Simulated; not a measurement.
Zinc-blende HgTe, treated with Hartree–Fock (plane waves, PAW).

Settings: plane-wave cutoff 460 eV, 8×8×8 k mesh, Fermi–Dirac smearing 0.01 eV, scalar-relativistic PAW data made under PBE.

The direct gap at Γ against volume; x = 100 ln(V/37.738 Å³). One gap is withheld.

| V (Å³/atom) | x | gap (eV) |
|---|---|---|
| 36.050 | -4.58 | 5.220 |
| 36.999 | -1.98 | 5.108 |
| 37.738 | 0.00 | 5.022 |
| 38.896 | 3.02 | 4.890 |
| 39.845 | 5.43 | ? |

Task: Fit a straight line to the rows shown, give the volume deformation potential and predict the withheld gap.

Result: Means of the 4 rows: x̄ = -0.885, ȳ = 5.0600 eV. Σ(x − x̄)(y − ȳ) = -1.3412 and Σ(x − x̄)² = 30.884, so the slope is -0.0434 eV per unit of x, and dE_g/d ln V = -4.3 eV. At x = 5.43: 5.0600 + (-0.0434) × (5.43 − (-0.885)) = 4.786 eV. The run gives 4.784 eV, 0.002 eV below the line.

Spin–orbit coupling is not included; with these elements it can move the gap by several tenths of an eV or more.

Note: Hartree–Fock's equilibrium volume is over a tenth larger than the published one, an overestimate of the level itself. Real HgTe is a semimetal with inverted bands; the wide gap here is Hartree–Fock's too.
